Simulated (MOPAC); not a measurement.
**PM6 run of C2H2F2 (SMILES F/C=C\F)**

Aim: the adiabatic ionisation energy of C2H2F2 at PM6, from 2 runs. 

The calculation is run with MOPAC 23.2.5.

4 further runs of the same task are left out: 4 set aside as unsound or not needed.

## 1. Starting point

C2H2F2: 6 atoms, total charge 0, spin state singlet. SMILES: `F/C=C\F`. All atoms were displaced at random from a relaxed shape. The run starts from this shape.

Bond lengths: F1–C2 1.355 Å, C2–C3 1.321 Å, C3–F4 1.321 Å, C2–H5 1.087 Å, C3–H6 1.070 Å. Angles: F1–C2–C3 124.1°, C2–C3–F4 123.6°, F1–C2–H5 112.6°, C3–C2–H5 123.3°, C2–C3–H6 123.9°, F4–C3–H6 112.5°.

## 2. A geometry optimisation at PM6

The input, input.mop:

```
EF MULLIK CYCLES=300 GNORM=0.02 DISP PRECISE PM6 AUX(PRECISION=9) THREADS=1
C2H2F2

F 0.207929 1 -0.860528 1 -1.514878 1
C 0.393674 1 0.041928 1 -0.521803 1
C -0.328813 1 0.085709 1 0.583509 1
F -1.350407 1 -0.717398 1 0.822407 1
H 1.245603 1 0.691555 1 -0.703029 1
H -0.149741 1 0.770085 1 1.386764 1
```

On the command line:

```sh
$ mopac input.mop
```

input.out:

```text
MOPAC v23.2.5
PM6 CALCULATION RESULTS
[...]
 *  GNORM      - EXIT WHEN GRADIENT NORM DROPS BELOW 0.020
[...]
           Empirical Formula: C2 H2 F2  =     6 atoms
      MOLECULAR POINT GROUP   :   C2v
[...]
 CYCLE:     1 TIME:   0.008 TIME LEFT:  2.00D  GRAD.:    86.758 HEAT: -75.41045
[...]
 CYCLE:    20 TIME:   0.000 TIME LEFT:  2.00D  GRAD.:     0.017 HEAT: -76.63359
[...]
     SCF FIELD WAS ACHIEVED
[...]
                              SUM =        -76.63359 KCAL/MOL = FINAL HEAT OF FORMATION
          TOTAL ENERGY            =      -1213.51338 EV
          ELECTRONIC ENERGY       =      -2671.91226 EV
          CORE-CORE REPULSION     =       1458.39888 EV
          COSMO AREA              =         86.89 SQUARE ANGSTROMS
          COSMO VOLUME            =         68.98 CUBIC ANGSTROMS
          GRADIENT NORM           =          0.01666          =       0.00680 PER ATOM
          IONIZATION POTENTIAL    =         10.791857 EV
          HOMO LUMO ENERGIES (EV) =        -10.792  0.286
          NO. OF FILLED LEVELS    =         12
          MOLECULAR WEIGHT        =         64.0346         POINT GROUP:  C2v
[...]
                             CARTESIAN COORDINATES
   1    F        0.165985739    -0.855272097    -1.470309507
   2    C        0.423379100     0.044803397    -0.518809421
   3    C       -0.317346953     0.101964173     0.589769006
   4    F       -1.336290451    -0.739443964     0.778260031
   5    H        1.268606517     0.677802575    -0.769526869
   6    H       -0.194058166     0.790692892     1.419487668
           Empirical Formula: C2 H2 F2  =     6 atoms
      MOLECULAR POINT GROUP   :   C2v
[...]
              NET ATOMIC CHARGES AND DIPOLE CONTRIBUTIONS
  ATOM NO.   TYPE          CHARGE      No. of ELECS.   s-Pop       p-Pop
    1          F          -0.119813        7.1198     1.96934     5.15048
    2          C          -0.051486        4.0515     1.14013     2.91136
    3          C          -0.051486        4.0515     1.14013     2.91136
    4          F          -0.119814        7.1198     1.96934     5.15048
    5          H           0.171299        0.8287     0.82870
    6          H           0.171301        0.8287     0.82870
 DIPOLE           X         Y         Z       TOTAL
 POINT-CHG.     1.531     2.090     0.916     2.748
 HYBRID        -0.274    -0.374    -0.164     0.492
 SUM            1.257     1.716     0.752     2.256
[...]
 * JOB ENDED NORMALLY *
[...]
```

Run time: 0.06 s. Hardware: 1 thread of Arm Neoverse V1, shared host.

Steps, from the record of the run:

| step | energy from the first frame kept (eV) | largest force (eV/Å) |
| --- | --- | --- |
| 0 | 0.0000 | 2.9912 |
| 1 | -0.0098 | 1.6564 |
| 2 | -0.0286 | 0.9187 |
| 3 | -0.0348 | 0.7036 |
| 4 | -0.0411 | 0.5364 |
| 5 | -0.0455 | 0.2433 |
| 6 | -0.0472 | 0.3357 |
| 7 | -0.0505 | 0.1238 |
| 8 | -0.0517 | 0.0910 |
| 9 | -0.0522 | 0.0397 |
| 10 | -0.0523 | 0.0345 |
| 11 | -0.0526 | 0.0368 |
| 12 | -0.0529 | 0.0359 |
| 13 | -0.0530 | 0.0165 |
| 14 | -0.0530 | 0.0098 |
| 15 | -0.0530 | 0.0062 |
| 16 | -0.0530 | 0.0039 |
| 17 | -0.0530 | 0.0017 |
| 18 | -0.0530 | 0.0007 |
| 19 | -0.0530 | 0.0005 |

After the run. Bond lengths: F1–C2 1.335 Å, C2–C3 1.334 Å, C3–F4 1.335 Å, C2–H5 1.085 Å, C3–H6 1.085 Å. Angles: F1–C2–C3 120.9°, C2–C3–F4 120.9°, F1–C2–H5 112.3°, C3–C2–H5 126.8°, C2–C3–H6 126.8°, F4–C3–H6 112.3°.

## 3. The doublet cation: a geometry optimisation at PM6

The input, run.mop:

```
PM6 DOUBLET UHF GNORM=0.05 CYCLES=300 CHARGE=1 DISP AUX(PRECISION=6) T=10M THREADS=1
C2H2F2

F      0.165986 1    -0.855272 1    -1.470310 1
C      0.423379 1     0.044803 1    -0.518809 1
C     -0.317347 1     0.101964 1     0.589769 1
F     -1.336290 1    -0.739444 1     0.778260 1
H      1.268607 1     0.677803 1    -0.769527 1
H     -0.194058 1     0.790693 1     1.419488 1
```

On the command line:

```sh
$ mopac run.mop
```

run.out:

```text
MOPAC v23.2.5
PM6 CALCULATION RESULTS
[...]
 *  GNORM      - EXIT WHEN GRADIENT NORM DROPS BELOW 0.050
[...]
           Empirical Formula: C2 H2 F2  =     6 atoms
      MOLECULAR POINT GROUP   :   C2v
[...]
 CYCLE:     1 TIME:   0.000 TIME LEFT: 10.00M  GRAD.:   209.899 HEAT:  166.3462
[...]
 CYCLE:    26 TIME:   0.000 TIME LEFT: 10.00M  GRAD.:     0.029 HEAT:  158.4548
[...]
     SCF FIELD WAS ACHIEVED
[...]
                              SUM =        158.45479 KCAL/MOL = FINAL HEAT OF FORMATION
          TOTAL ENERGY            =      -1203.31899 EV
          ELECTRONIC ENERGY       =      -2656.60949 EV
          CORE-CORE REPULSION     =       1453.29051 EV
          COSMO AREA              =         86.50 SQUARE ANGSTROMS
          COSMO VOLUME            =         68.90 CUBIC ANGSTROMS
          GRADIENT NORM           =          0.02936          =       0.01199 PER ATOM
          IONIZATION POTENTIAL    =         18.002720 EV
          ALPHA SOMO LUMO (EV)    =        -18.003 -8.092
          BETA  SOMO LUMO (EV)    =        -20.738 -9.579
          NO. OF ALPHA ELECTRONS  =         12
          NO. OF BETA  ELECTRONS  =         11
          MOLECULAR WEIGHT        =         64.0346         POINT GROUP:  C2v
[...]
                             CARTESIAN COORDINATES
   1    F        0.169664000    -0.851061786    -1.468433818
   2    C        0.440767486     0.030278265    -0.565035851
   3    C       -0.353470547     0.091439373     0.624602811
   4    F       -1.332902569    -0.734661250     0.780921149
   5    H        1.301205369     0.700735264    -0.784843599
   6    H       -0.192656711     0.815189290     1.454435015
           Empirical Formula: C2 H2 F2  =     6 atoms
      MOLECULAR POINT GROUP   :   C2v
[...]
              NET ATOMIC CHARGES AND DIPOLE CONTRIBUTIONS
  ATOM NO.   TYPE          CHARGE      No. of ELECS.   s-Pop       p-Pop
    1          F           0.039684        6.9603     1.96784     4.99248
    2          C           0.213680        3.7863     1.22501     2.56131
    3          C           0.213718        3.7863     1.22501     2.56128
    4          F           0.039721        6.9603     1.96783     4.99245
    5          H           0.246594        0.7534     0.75341
    6          H           0.246604        0.7534     0.75340
 DIPOLE           X         Y         Z       TOTAL
 POINT-CHG.     2.676     3.654     1.599     4.803
 HYBRID        -0.327    -0.447    -0.196     0.588
 SUM            2.348     3.207     1.403     4.215
[...]
                    (S**2)  =    0.751197
[...]
 * JOB ENDED NORMALLY *
[...]
```

It took 0.06 s on 1 thread of Arm Neoverse V1, shared host.

Steps, from the record of the run:

| step | energy from the first frame kept (eV) | largest force (eV/Å) |
| --- | --- | --- |
| 0 | 0.0000 | 6.1859 |
| 2 | -0.2708 | 2.3346 |
| 4 | -0.3090 | 1.4710 |
| 6 | -0.3354 | 0.4417 |
| 8 | -0.3419 | 0.0971 |
| 10 | -0.3421 | 0.0158 |
| 12 | -0.3422 | 0.0067 |
| 14 | -0.3422 | 0.0048 |
| 16 | -0.3422 | 0.0032 |
| 18 | -0.3422 | 0.0087 |
| 20 | -0.3422 | 0.0067 |
| 22 | -0.3422 | 0.0028 |
| 24 | -0.3422 | 0.0015 |
| 25 | -0.3422 | 0.0009 |

After the run. Bond lengths: F1–C2 1.291 Å, C2–C3 1.432 Å, C3–F4 1.291 Å, C2–H5 1.113 Å, C3–H6 1.113 Å. Angles: F1–C2–C3 119.6°, C2–C3–F4 119.6°, F1–C2–H5 115.8°, C3–C2–H5 124.6°, C2–C3–H6 124.6°, F4–C3–H6 115.8°.

## 4. Summary of results

At PM6:

| quantity | value |
| --- | --- |
| run 1, PM6: total energy at the end | -44.59579 Eh |
| run 1, PM6: dipole moment | 2.26 D |
| run 1, PM6: HOMO energy | -10.79 eV |
| run 1, PM6: LUMO energy | 0.29 eV |
| run 1, PM6: HOMO–LUMO gap | 11.08 eV |
| run 1, PM6: heat of formation | -76.6 kcal/mol |
| doublet cation: total energy at the end | -44.22116 Eh |
| doublet cation: HOMO energy (over α and β) | -18.00 eV |
| doublet cation: LUMO energy (over α and β) | -9.58 eV |
| doublet cation: heat of formation | 158.5 kcal/mol |
| doublet cation: ⟨S²⟩ | 0.751 |
| adiabatic ionisation energy (to the doublet cation, no zero-point term) | 10.194 eV |

What this shows: The adiabatic ionisation energy (to the doublet cation, no zero-point term) is 10.19 eV (984 kJ/mol). The optimisation (run 1, PM6) took 19 steps and changed the energy by -0.053 eV. Mulliken charges (run 1, PM6) run from -0.13 on F4 to +0.22 on H5. The optimisation (doublet cation) took 25 steps and changed the energy by -0.342 eV.
